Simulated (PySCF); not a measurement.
Ionisation energies (eV) were calculated with PySCF 2.14 by MP2 (valence), LDA, UHF, in another order, as differences of total energies without spin-orbit coupling. The measured values are between term centres (NIST).

| species | measured | A | B | C |
| --- | --- | --- | --- | --- |
| Al (cc-pVDZ-DK, spin-free X2C) | 5.977 | 6.019 | 5.725 | 5.574 |
| Tc (cc-pVDZ-PP with ECP28MDF, ECP) | 7.119 | 7.378 | 6.562 | 5.583 |
| Te (cc-pVDZ-PP with ECP28MDF, ECP) | 8.749 | 8.946 | 8.058 | 7.700 |
| Sm (cc-pVDZ-X2C, spin-free X2C) | 5.626 | 5.824 | 5.484 | 4.591 |
| Eu (cc-pVDZ-X2C, spin-free X2C) | 5.670 | 5.874 | 5.531 | 4.635 |
| Yb⁺ (cc-pVDZ-X2C, spin-free X2C) | 12.179 | 12.628 | 12.053 | 11.267 |
| Lu (cc-pVDZ-X2C, spin-free X2C) | 5.278 | 5.708 | 4.899 | 4.471 |
| No (cc-pVDZ-X2C, spin-free X2C) | 6.626 | 6.936 | 6.509 | 5.406 |

Q: Which column is which method?

A: A is LDA (mean error 0.26 eV); B is MP2 (valence) (mean error -0.30 eV); C is UHF (mean error -1.00 eV). LDA overbinds the outer electron and comes out highest. Valence MP2 in a finite basis recovers only part of the missing correlation, so it stays below experiment on average. Hartree-Fock lacks the correlation of the electron removed and comes out lowest.
